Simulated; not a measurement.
Input file for the program: R-B3LYP/def2-TZVPPD on C2H2 (SMILES C#C). Files ending in .json are basis or fitting sets from the Basis Set Exchange.

Input:
```yaml
crystal:
  periodic: [false, false, false]
  atoms:
    - {symbol: C, position_ang: [-0.55196245, -0.41986734, 3.03449595]}
    - {symbol: C, position_ang: [0.29428695, 0.41822610, 3.16158644]}
    - {symbol: H, position_ang: [-1.30329971, -1.16464839, 2.92608398]}
    - {symbol: H, position_ang: [1.04564132, 1.16172677, 3.27835398]}
basis:
  gaussian:
    orbitals: def2-TZVPPD.json
hamiltonian:
  xc: {name: B3LYP}
scf: {lower_state_search: off}
```

Program output:

```
WARN dft: RAYON_NUM_THREADS=2 ignored (pool sized by the plan → 2); use --threads N
Functional definition: B3LYP
these checks for a lower state are left out or cut short: stability, starts, cluster_reference, orbital_swaps, neighbouring_geometries, increment
integrals: 0.01 GiB planned
466 factors; their error is unknown
mean field: 0.24 GiB planned
mean field evaluation 1: about -2100.4861 eV, gradient 4.4e1 eV
mean field evaluation 2: about -2099.3105 eV, gradient 4.8e1 eV
mean field evaluation 4: about -2105.2325 eV, gradient 1.6e-1 eV
mean field evaluation 8: about -2105.2292 eV, gradient 3.3e-2 eV
mean field evaluation 16: about -2105.2292 eV, gradient 1.2e-5 eV
mean field -2105.22920024 eV, -77.3657461331 hartree, gradient 6.6e-7 eV, S^2 0.000000; 0 other end points of the search recorded, 0 dependent functions left out
reference -2105.22938589 eV, -77.3657529558 hartree; 7, 7 occupied and 101, 101 virtual orbitals, 466 factors
Total energy: -2105.22938589 eV, -77.3657529558 hartree
Checks for a lower state left out: stability, starts, cluster_reference, orbital_swaps, neighbouring_geometries, increment
```

The calculation finished and met its thresholds.

Cost: very roughly 0.4 core-seconds.
